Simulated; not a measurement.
Input (CCSD(T,core; 1s of Na to Cl frozen)/cc-pwCVTZ):

Input:
```yaml
crystal:
  periodic: [false, false, false]
  atoms:
    - {symbol: Si, position_ang: [0.01241810, 0.02066246, 1.21192572]}
    - {symbol: Si, position_ang: [-0.00991521, 0.04867099, -1.12060913]}
    - {symbol: H, position_ang: [-1.20864940, -0.56547163, 1.82210639]}
    - {symbol: H, position_ang: [1.21762135, -0.61946299, 1.79894031]}
    - {symbol: H, position_ang: [-0.03689409, -1.31618260, -1.70716646]}
    - {symbol: H, position_ang: [-1.21053620, 0.78404316, -1.58393597]}
    - {symbol: H, position_ang: [1.20341781, 0.74640588, -1.60837640]}
basis:
  gaussian:
    orbitals: cc-pwCVTZ.json
magnetization: {spin_polarized: true, initial_magnetization: 1}
correlation: {method: ccsd_t, frozen_orbitals: {H: 0, Si: 1}}
```

From its output:

```
integrals: 1.12 GiB planned
1058 factors; integrals over basis functions are off by at most 1.3e-3 eV
mean field: 0.63 GiB planned
mean field evaluation 1: about -15801.9366 eV, gradient 9.7e0 eV
mean field evaluation 2: about -15801.9376 eV, gradient 9.7e0 eV
mean field evaluation 4: about -15803.2824 eV, gradient 8.3e-1 eV
mean field evaluation 8: about -15803.2968 eV, gradient 7.5e-4 eV
mean field evaluation 16: about -15803.2946 eV, gradient 1.4e-1 eV
mean field -15803.29677986 eV, -580.7604448006 hartree, gradient 3.8e-6 eV, S^2 0.759520; 0 other end points of the search recorded, 0 dependent functions left out
2 core orbitals not correlated
reference -15803.29677986 eV, -580.7604448006 hartree; 15, 14 occupied and 171, 172 virtual orbitals, 1058 factors
second order -20.38724237 eV of doubles, -0.00000000 eV of singles
Unfinished report: …
Error: with its amplitudes the run needs 2.29 GiB of memory by its plan, which may be too low or too high, and 2.13 GiB are given
```

The run crashed.
